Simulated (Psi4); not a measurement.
# CH4FSi (SMILES C[SiH]F): UB2PLYP/aug-cc-pVDZ (density fitting for correlation), part 2 of 2

Psi4 1.11. The steps go on from the part before.

### 3 The singlet anion, same level

Input file ch4fsi.xyz:

```xyz
7
CH4FSi
C     -0.653500     0.389500    -0.298000
Si     0.917400    -0.594100    -0.104100
F      0.640700    -1.812800     0.909600
H     -1.444900    -0.207800    -0.754100
H     -0.470200     1.260900    -0.931700
H     -1.000700     0.738300     0.679600
H      2.011300     0.226000     0.498700
```

Input file calc.py:

```python
import psi4

psi4.set_memory('1600 MB')
psi4.set_num_threads(1)
psi4.set_output_file('run.log', False)

with open('ch4fsi.xyz') as f:
    atoms = ''.join(f.readlines()[2:])
molecule = psi4.geometry('-1 1\n' + atoms + 'symmetry c1\nno_reorient\nno_com')

options = {'basis': 'aug-cc-pVDZ', 'reference': 'rks', 'puream': True, 'e_convergence': 1e-09, 'd_convergence': 1e-08, 'scf_type': 'pk', 'dft_radial_points': 99, 'dft_spherical_points': 590, 'num_frozen_docc': 7}
psi4.set_options(options)

E, wfn = psi4.energy("b2plyp", return_wfn=True)
print('E =', round(E, 9))
for k, v in sorted(psi4.core.scalar_variables().items()):
    print(f'{k:45s} {v:18.10f}')
```

Run with:

```sh
$ python calc.py
```

run.log:

```text
h
    h
    h

    -----------------------------------------------------------------------

    Memory:     1.5 GiB
    Threads:    1
                ecpint, einsums, f̶o̶r̶t̶e̶, gauxc, gcp, g̶d̶m̶a̶, geometric, g̶p̶u̶_̶d̶f̶c̶c̶,
                i̶n̶t̶e̶g̶r̶a̶t̶o̶r̶x̶x̶, i̶p̶i̶, libefp, m̶d̶i̶, m̶p̶2̶d̶, m̶r̶c̶c̶, ooo,
                o̶p̶e̶n̶f̶e̶r̶m̶i̶o̶n̶p̶s̶i̶4̶, pcmsolver, p̶s̶i̶4̶f̶o̶c̶k̶c̶i̶, p̶s̶i̶x̶a̶s̶,
                p̶y̶e̶i̶n̶s̶u̶m̶s̶, r̶e̶s̶p̶, s̶i̶m̶i̶n̶t̶, s̶n̶s̶m̶p̶2̶,
                v̶2̶r̶d̶m̶_̶c̶a̶s̶s̶c̶f̶

   => Loading Basis Set <=

    Name: AUG-CC-PVDZ
    Role: ORBITAL
    Keyword: BASIS

         ---------------------------------------------------------
                                   SCF
                              RKS Reference
                        1 Threads,   1525 MiB Core
         ---------------------------------------------------------

  ==> Geometry <==

    Molecular point group: c1
    Full point group: C1

    Geometry (in Angstrom), charge = -1, multiplicity = 1:

       Center              X                  Y                   Z               Mass
    ------------   -----------------  -----------------  -----------------  -----------------
         C           -0.653500000000     0.389500000000    -0.298000000000    12.000000000000
         SI           0.917400000000    -0.594100000000    -0.104100000000    27.976926534650
         F            0.640700000000    -1.812800000000     0.909600000000    18.998403162730
         H           -1.444900000000    -0.207800000000    -0.754100000000     1.007825032230
         H           -0.470200000000     1.260900000000    -0.931700000000     1.007825032230
         H           -1.000700000000     0.738300000000     0.679600000000     1.007825032230
         H            2.011300000000     0.226000000000     0.498700000000     1.007825032230

  Running in c1 symmetry.

  Rotational constants: A =      0.70466  B =      0.14094  C =      0.12443 [cm^-1]
  Rotational constants: A =  21125.29259  B =   4225.14435  C =   3730.18104 [MHz]
  Nuclear repulsion =  106.882451970993884

  Charge       = -1
  Multiplicity = 1
  Electrons    = 34
  Nalpha       = 17
  Nbeta        = 17

  ==> Algorithm <==

  SCF Algorithm Type is PK.
  DIIS enabled.
  MOM disabled.
  Fractional occupation disabled.
  Guess Type is SAD.
  Energy threshold   = 1.00e-09
  Density threshold  = 1.00e-08
  Integral threshold = 1.00e-12

  ==> Primary Basis <==

  Basis Set: AUG-CC-PVDZ
    Blend: AUG-CC-PVDZ
    Number of shells: 49
    Number of basis functions: 109
    Number of Cartesian functions: 115
    Spherical Harmonics?: true
    Max angular momentum: 2

  ==> DFT Potential <==

   => LibXC <=

    Version 7.1.2

   => Composite Functional: B2PLYP <=

    B2PLYP Double Hybrid Exchange-Correlation Functional

    Deriv               =              1
    GGA                 =           TRUE
    Meta                =          FALSE

    Exchange Hybrid     =           TRUE
    MP2 Hybrid          =           TRUE

   => Exchange Functionals <=

    0.4700     XC_GGA_X_B88

   => Exact (HF) Exchange <=

    0.5300               HF

   => Correlation Functionals <=

    0.7300     XC_GGA_C_LYP

   => MP2 Correlation <=

    0.2700       MP2

   => LibXC Density Thresholds  <==

    XC_GGA_C_LYP:  1.00E-14
    XC_GGA_X_B88:  1.00E-15

   => Molecular Quadrature <=

    Radial Scheme          =       TREUTLER
    Pruning Scheme         =           NONE
    Nuclear Scheme         =       TREUTLER

    Blocking Scheme        =         OCTREE
    BS radius alpha        =              1
    Pruning alpha          =              1
    Radial Points          =             99
    Spherical Points       =            590
    Total Points           =         393596
    Total Blocks           =           2818
    Max Points             =            256
    Max Functions          =            109
    Weights Tolerance      =       1.00E-15

  ==> Integral Setup <==

  Using in-core PK algorithm.
   Calculation information:
      Number of atoms:                   7
      Number of AO shells:              49
      Number of primitives:            131
      Number of atomic orbitals:       115
      Number of basis functions:       109

      Integral cutoff                 1.00e-12
      Number of threads:                 1

  Performing in-core PK
  Using 35946020 doubles for integral storage.
  We computed 748717 shell quartets total.
  Whereas there are 750925 unique shell quartets.

  ==> DiskJK: Disk-Based J/K Matrices <==

    J tasked:                  Yes
    K tasked:                  Yes
    wK tasked:                  No
    Memory [MiB]:             1076
    Schwarz Cutoff:          1E-12

  Cached 5.6% of DFT collocation blocks in 0.062 [GiB].

  Minimum eigenvalue in the overlap matrix is 4.9653615409E-04.
  Reciprocal condition number of the overlap matrix is 5.1245801270E-05.
    Using symmetric orthogonalization.

  ==> Pre-Iterations <==

  SCF Guess: Superposition of Atomic Densities via on-the-fly atomic UHF (no occupation information).

   -------------------------
    Irrep   Nso     Nmo
   -------------------------
     A        109     109
   -------------------------
    Total     109     109
   -------------------------

  ==> Iterations <==

                        Total Energy        Delta E     RMS |[F,P]|

   @RKS iter SAD:  -428.79542900281081   -4.28795e+02   0.00000e+00
   @RKS iter   1:  -429.20218861337622   -4.06760e-01   6.64960e-03 ADIIS/DIIS
   @RKS iter   2:  -429.10730766526859    9.48809e-02   7.21548e-03 ADIIS/DIIS
   @RKS iter   3:  -429.48830417698838   -3.80997e-01   6.78582e-04 ADIIS/DIIS
   @RKS iter   4:  -429.49293615696564   -4.63198e-03   2.87005e-04 ADIIS/DIIS
   @RKS iter   5:  -429.49360623850407   -6.70082e-04   5.09707e-05 DIIS
   @RKS iter   6:  -429.49364947171671   -4.32332e-05   3.39734e-05 DIIS
   @RKS iter   7:  -429.49366216843140   -1.26967e-05   5.69107e-06 DIIS
   @RKS iter   8:  -429.49366556622545   -3.39779e-06   2.33959e-06 DIIS
   @RKS iter   9:  -429.49366623354052   -6.67315e-07   8.37842e-07 DIIS
   @RKS iter  10:  -429.49366629235249   -5.88120e-08   2.14696e-07 DIIS
   @RKS iter  11:  -429.49366629469563   -2.34314e-09   4.23401e-08 DIIS
   @RKS iter  12:  -429.49366629477311   -7.74776e-11   1.10410e-08 DIIS
   @RKS iter  13:  -429.49366629477919   -6.08225e-12   2.81717e-09 DIIS
  Energy and wave function converged.

  ==> Post-Iterations <==

   Electrons on quadrature grid:
      Ntotal   =   34.0000087340 ; deviation = 8.734e-06

    Orbital Energies [Eh]
    ---------------------

    Doubly Occupied:

       1A    -67.045790     2A    -25.159039     3A    -10.434744
       4A     -5.430711     5A     -3.686220     6A     -3.683215
       7A     -3.681560     8A     -1.150225     9A     -0.633463
      10A     -0.422058    11A     -0.337304    12A     -0.332491
      13A     -0.305094    14A     -0.298428    15A     -0.279262
      16A     -0.185114    17A      0.016278

    Virtual:

      18A      0.122802    19A      0.141815    20A      0.144189
      21A      0.149061    22A      0.174353    23A      0.176997
      24A      0.184243    25A      0.233794    26A      0.247539
      27A      0.254377    28A      0.258182    29A      0.273683
      30A      0.299761    31A      0.333586    32A      0.340685
      33A      0.342957    34A      0.354461    35A      0.372202
      36A      0.414394    37A      0.418324    38A      0.436295
      39A      0.454193    40A      0.474688    41A      0.484460
      42A      0.494384    43A      0.512709    44A      0.519068
      45A      0.530197    46A      0.538318    47A      0.567540
      48A      0.589765    49A      0.603722    50A      0.618539
      51A      0.624315    52A      0.638930    53A      0.655555
      54A      0.662738    55A      0.673892    56A      0.713542
      57A      0.723140    58A      0.752380    59A      0.764097
      60A      0.786935    61A      0.796262    62A      0.849846
      63A      0.858122    64A      0.896827    65A      0.930183
      66A      0.992968    67A      1.039347    68A      1.043731
      69A      1.104428    70A      1.110308    71A      1.128602
      72A      1.154902    73A      1.182111    74A      1.354808
      75A      1.380491    76A      1.445124    77A      1.454031
      78A      1.523431    79A      1.541653    80A      1.617926
      81A      1.643129    82A      1.696061    83A      1.791553
      84A      1.798150    85A      1.809823    86A      1.893379
      87A      1.908758    88A      2.003077    89A      2.031868
      90A      2.067922    91A      2.126436    92A      2.147192
      93A      2.158412    94A      2.203893    95A      2.236049
      96A      2.250750    97A      2.367326    98A      2.430435
      99A      2.540489   100A      2.563351   101A      2.802605
     102A      2.910083   103A      2.917013   104A      3.113309
     105A      4.846156   106A      4.858576   107A      4.939558
     108A      4.980883   109A      5.033400

    Final Occupation by Irrep:
              A
    DOCC [    17 ]
    NA   [    17 ]
    NB   [    17 ]

  @RKS Final Energy:  -429.49366629477919

   => Energetics <=

    Nuclear Repulsion Energy =            106.8824519709938841
    One-Electron Energy =                -813.4633893565272729
    Two-Electron Energy =                 295.4995347260363587
    DFT Exchange-Correlation Energy =     -18.4122636352821480
    Empirical Dispersion Energy =           0.0000000000000000
    VV10 Nonlocal Energy =                  0.0000000000000000
    Total Energy =                       -429.4936662947791888

Computation Completed

Properties will be evaluated at   0.000000,   0.000000,   0.000000 [a0]

Properties computed using the SCF density matrix

 Multipole Moments:

 ------------------------------------------------------------------------------------
     Multipole            Electronic (a.u.)      Nuclear  (a.u.)        Total (a.u.)
 ------------------------------------------------------------------------------------

 L = 1.  Multiply by 2.5417464519 to convert [e a0] to [Debye]
 Dipole X            :        -27.9984493           26.0487408           -1.9497085
 Dipole Y            :         40.1257439          -38.3202443            1.8054995
 Dipole Z            :         -7.4204560            8.3781008            0.9576448
 Magnitude           :                                                    2.8245841

 ------------------------------------------------------------------------------------

	total time  =         18 seconds =       0.30 minutes

   => Loading Basis Set <=

    Name: (AUG-CC-PVDZ AUX)
    Role: RIFIT
    Keyword: DF_BASIS_MP2

	 --------------------------------------------------------
	                          DF-MP2
	      2nd-Order Density-Fitted Moller-Plesset Theory
	              RMP2 Wavefunction,   1 Threads

	 --------------------------------------------------------

   => Auxiliary Basis Set <=

  Basis Set: (AUG-CC-PVDZ AUX)
    Blend: AUG-CC-PVDZ-RI
    Number of shells: 108
    Number of basis functions: 328
    Number of Cartesian functions: 382
    Spherical Harmonics?: true
    Max angular momentum: 3

	 --------------------------------------------------------
	                 NBF =   109, NAUX =   328
	 --------------------------------------------------------
	   CLASS    FOCC     OCC    AOCC    AVIR     VIR    FVIR
	   PAIRS       7      17      10      92      92       0
	 --------------------------------------------------------

	-----------------------------------------------------------
	 ==================> DF-MP2 Energies <====================
	-----------------------------------------------------------
	 Reference Energy          =    -429.4936662947791888 [Eh]
	 Singles Energy            =      -0.0000000000000000 [Eh]
	 Same-Spin Energy          =      -0.1410718775591040 [Eh]
	 Opposite-Spin Energy      =      -0.4384776583268516 [Eh]
	 Correlation Energy        =      -0.5795495358859557 [Eh]
	 Total Energy              =    -430.0732158306651627 [Eh]
	-----------------------------------------------------------
	 ================> DF-SCS-MP2 Energies <==================
	-----------------------------------------------------------
	 SCS Same-Spin Scale       =       0.3333333333333333 [-]
	 SCS Opposite-Spin Scale   =       1.2000000000000000 [-]
	 SCS Same-Spin Energy      =      -0.0470239591863680 [Eh]
	 SCS Opposite-Spin Energy  =      -0.5261731899922220 [Eh]
	 SCS Correlation Energy    =      -0.5731971491785900 [Eh]
	 SCS Total Energy          =    -430.0668634439578000 [Eh]
	-----------------------------------------------------------

    B2PLYP Energy Summary
    ---------------------
    DFT Reference Energy                  =  -429.4936662947791888
    Scaled MP2 Correlation                =    -0.1564783746892081
    @Final double-hybrid DFT total energy =  -429.6501446694683750

	total time  =          0 seconds =       0.00 minutes
```

Standard output:

```text
E = -429.650144669
B2PLYP DOUBLE-HYBRID CORRECTION ENERGY             -0.1564783747
B2PLYP TOTAL ENERGY                              -429.6501446695
CURRENT ENERGY                                   -429.6501446695
CURRENT REFERENCE ENERGY                         -429.4936662948
DD SOLVATION ENERGY                                 0.0000000000
DFT FUNCTIONAL TOTAL ENERGY                      -429.4936662948
DFT TOTAL ENERGY                                 -429.6501446695
DFT VV10 ENERGY                                     0.0000000000
DFT XC ENERGY                                     -18.4122636353
DOUBLE-HYBRID CORRECTION ENERGY                    -0.1564783747
GRID ELECTRONS ALPHA                               17.0000043670
GRID ELECTRONS BETA                                17.0000043670
GRID ELECTRONS TOTAL                               34.0000087340
NUCLEAR REPULSION ENERGY                          106.8824519710
ONE-ELECTRON ENERGY                              -813.4633893565
PCM POLARIZATION ENERGY                             0.0000000000
PE ENERGY                                           0.0000000000
SCF ITERATION ENERGY                             -429.4936662948
SCF ITERATIONS                                     13.0000000000
SCF TOTAL ENERGY                                 -429.4936662948
TWO-ELECTRON ENERGY                               295.4995347260
XC GRID RADIAL POINTS                              99.0000000000
XC GRID SPHERICAL POINTS                          590.0000000000
XC GRID TOTAL POINTS                           393596.0000000000
```

Wall time 20 s (1 thread of Intel Xeon 6975P-C (Granite Rapids), shared host); peak memory 0.64 GiB.

### 4 Outcome

What follows sums up all 2 parts.

Level: UB2PLYP/aug-cc-pVDZ (density fitting for correlation), 7 core orbitals frozen.

```
                                                                quantity          value
                                            doublet CH4FSi: total energy  -429.63083 Eh
doublet CH4FSi: HOMO energy (SCF part's orbitals) (highest over α and β)       -7.18 eV
 doublet CH4FSi: LUMO energy (SCF part's orbitals) (lowest over α and β)       -1.09 eV
                                                    doublet CH4FSi: ⟨S²⟩          0.752
                                             singlet anion: total energy  -429.65014 Eh
                        singlet anion: HOMO energy (SCF part's orbitals)        0.44 eV
                        singlet anion: LUMO energy (SCF part's orbitals)        3.34 eV
    singlet anion: HOMO–LUMO gap (to an unbound level, set by the basis)        2.90 eV
                       vertical electron affinity (to the singlet anion)       0.526 eV
```

In words: At fixed nuclei the extra electron is bound by 0.53 eV (50.7 kJ/mol). The HOMO (singlet anion) lies at positive energy, 0.44 eV; only total energies tell whether the electron is bound.
